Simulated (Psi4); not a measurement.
# H2S (SMILES S) at CCSD(T)/aug-cc-pVTZ

Aim: the vertical singlet–triplet gap of H2S at CCSD(T)/aug-cc-pVTZ, from 2 runs. 

The calculation is run with Psi4 1.11.

2 further runs of the same task are left out: 1 that didn't finish, 1 set aside as unsound or not needed.

## Step 1: The molecule

The species is H2S (3 atoms), meant as a singlet with charge 0. SMILES: `S`. The coordinates come from a PBE0-D4/def2-TZVP relaxation.

Bond lengths: S1–H2 1.341 Å, S1–H3 1.341 Å. Angles: H2–S1–H3 92.3°.

## Step 2: A single-point energy at CCSD(T)/aug-cc-pVTZ

Input file h2s.xyz:

```xyz
3
H2S
S      0.495500    -0.280600     0.243900
H      0.097900     0.997700     0.162400
H     -0.593400    -0.717100    -0.406300
```

Input file run.py:

```python
import psi4

psi4.set_memory(1600000000)
psi4.set_num_threads(1)
psi4.set_output_file('psi4.out', False)

with open('h2s.xyz') as f:
    atoms = ''.join(f.readlines()[2:])
m = psi4.geometry('0 1\n' + atoms + 'symmetry c1\nno_reorient\nno_com')

options = {'basis': 'aug-cc-pVTZ', 'puream': True, 'e_convergence': 1e-09, 'd_convergence': 1e-08, 'scf_type': 'pk', 'num_frozen_docc': 5}
psi4.set_options(options)

e, wfn = psi4.energy('ccsd(t)', return_wfn=True)
print('E =', round(e, 9))
```

Run with:

```bash
$ python run.py
```

psi4.out:

```text
[...]
  Running in c1 symmetry.
[...]
  Nuclear repulsion =   12.899079478906824
[...]
  Multiplicity = 1
[...]
  Nalpha       = 9
  Nbeta        = 9
[...]
    Number of basis functions: 96
[...]
   @RHF iter   1:  -398.67932702853972   -2.64811e-01   2.23923e-03 ADIIS/DIIS
[...]
   @RHF iter  10:  -398.71378913261248   -2.10321e-12   2.04145e-09 DIIS
[...]
    Orbital Energies [Eh]
    ---------------------
    Doubly Occupied:
       1A    -91.967428     2A     -8.969399     3A     -6.650676
       4A     -6.649907     5A     -6.648624     6A     -0.981172
       7A     -0.588736     8A     -0.501288     9A     -0.385458
[...]
  @RHF Final Energy:  -398.71378913261248
   => Energetics <=
    Nuclear Repulsion Energy =             12.8990794789068239
    One-Electron Energy =                -576.5403593582252597
    Two-Electron Energy =                 164.9274907467059563
    Total Energy =                       -398.7137891326124191
[...]
 Multipole Moments:
 ------------------------------------------------------------------------------------
     Multipole            Electronic (a.u.)      Nuclear  (a.u.)        Total (a.u.)
 ------------------------------------------------------------------------------------
 L = 1.  Multiply by 2.5417464519 to convert [e a0] to [Debye]
 Dipole X            :        -14.3887754           14.0453894           -0.3433859
 Dipole Y            :          8.1483332           -7.9538573            0.1944759
 Dipole Z            :         -7.0825860            6.9135630           -0.1690230
 Magnitude           :                                                    0.4293059
[...]
      * MP2 total energy                      = -398.908793014550952
[...]
      * CCSD total energy                     = -398.932279523460920
[...]
      * CCSD(T) total energy                  = -398.940832136474057
```

The script printed:

```text
E = -398.940832136
```

It took 17 s on 1 thread of Intel Xeon Platinum 8375C at 2.90GHz (Ice Lake), shared host; peak memory 1.1 GiB.

## Step 3: The triplet

h2s.xyz is that of step 2.

Input file run.py:

```python
import numpy as np
from ase.calculators.psi4 import Psi4
from ase.io import read

mol = read('h2s.xyz')
calc = Psi4(atoms=mol, method='ccsd(t)', basis='aug-cc-pVTZ', memory='1600MB', num_threads=1, charge=0, multiplicity=3, label='calc', reference='uhf')
calc.psi4.set_options({'puream': True, 'e_convergence': 1e-09, 'd_convergence': 1e-08, 'scf_type': 'pk', 'num_frozen_docc': 5, 'maxiter': 100})
mol.calc = calc

print(f'energy: {mol.get_potential_energy():.6f} eV')
```

Run with:

```bash
$ python run.py
```

calc.dat:

```text
[...]
  Running in c1 symmetry.
[...]
  Nuclear repulsion =   12.899079478906824
[...]
  Multiplicity = 3
[...]
  Nalpha       = 10
  Nbeta        = 8
[...]
    Number of basis functions: 96
[...]
   @UHF iter   1:  -398.48692570211222   -7.24095e-02   1.83317e-03 ADIIS/DIIS
[...]
   @UHF iter  20:  -398.52125293221536    1.40915e-10   5.42844e-09 DIIS
[...]
   @S^2 Observed:                2.015070922E+00
[...]
    Orbital Energies [Eh]
    ---------------------
    Alpha Occupied:
       1A    -92.124815     2A     -9.128078     3A     -6.821117
       4A     -6.802512     5A     -6.801984     6A     -1.150422
       7A     -0.696826     8A     -0.628975     9A     -0.591504
      10A     -0.150630
    Alpha Virtual:
      11A      0.029026    12A      0.055159    13A      0.058892
      14A      0.059458    15A      0.075193    16A      0.118125
      17A      0.141044    18A      0.166298    19A      0.175898
      20A      0.179064    21A      0.259397    22A      0.283751
      23A      0.310702    24A      0.319898    25A      0.328048
[...]
  @UHF Final Energy:  -398.52125293221536
   => Energetics <=
    Nuclear Repulsion Energy =             12.8990794789068239
    One-Electron Energy =                -574.0393114572455033
    Two-Electron Energy =                 162.6189790461232860
    Total Energy =                       -398.5212529322153614
  UHF NO Occupations:
  HONO-2 :    8  A 1.9936435
  HONO-1 :    9  A 1.0000000
[...]
 Multipole Moments:
 ------------------------------------------------------------------------------------
     Multipole            Electronic (a.u.)      Nuclear  (a.u.)        Total (a.u.)
 ------------------------------------------------------------------------------------
 L = 1.  Multiply by 2.5417464519 to convert [e a0] to [Debye]
 Dipole X            :          1.8771012           -1.3097405            0.5673607
 Dipole Y            :         -1.0811018            0.7417017           -0.3394002
 Dipole Z            :          0.9220021           -0.6446936            0.2773085
 Magnitude           :                                                    0.7169314
[...]
      * MP2 total energy                      = -398.690918479432582
[...]
      * CCSD total energy                     = -398.717437663407111
[...]
      * CCSD(T) total energy                     = -398.725276898736695
```

Standard output:

```text
energy: -10849.867427 eV
```

Wall time 45 s (1 thread of Intel Xeon Platinum 8375C at 2.90GHz (Ice Lake), shared host); peak memory 1.1 GiB.

## Step 4: What came out

Level: CCSD(T)/aug-cc-pVTZ, 5 core orbitals frozen.

| quantity | value |
| --- | --- |
| singlet: total energy | -398.94083 Eh |
| singlet: HOMO energy (Hartree–Fock orbitals) | -10.49 eV |
| singlet: LUMO energy (Hartree–Fock orbitals) | 0.78 eV |
| singlet: HOMO–LUMO gap (Hartree–Fock orbitals) | 11.27 eV |
| singlet: correlation energy (5 core orbitals frozen) | -227.0 mEh |
| singlet: (T) correction | -8.55 mEh |
| singlet: T1 diagnostic | 0.010 |
| triplet: total energy | -398.72528 Eh |
| triplet: HOMO energy (Hartree–Fock orbitals) (highest over α and β) | -4.10 eV |
| triplet: LUMO energy (Hartree–Fock orbitals) (lowest over α and β) | -2.32 eV |
| triplet: correlation energy (5 core orbitals frozen) | -204.0 mEh |
| triplet: (T) correction | -7.84 mEh |
| triplet: ⟨S²⟩ of the reference determinant | 2.015 |
| triplet: T1 diagnostic | 0.040 |
| vertical energy of the triplet above the singlet | 5.866 eV |

What this shows: At this shape the triplet lies 5.87 eV (566 kJ/mol) above the singlet. The triples (singlet) make up 3.8 % of the correlation energy. The triples (triplet) make up 3.8 % of the correlation energy.
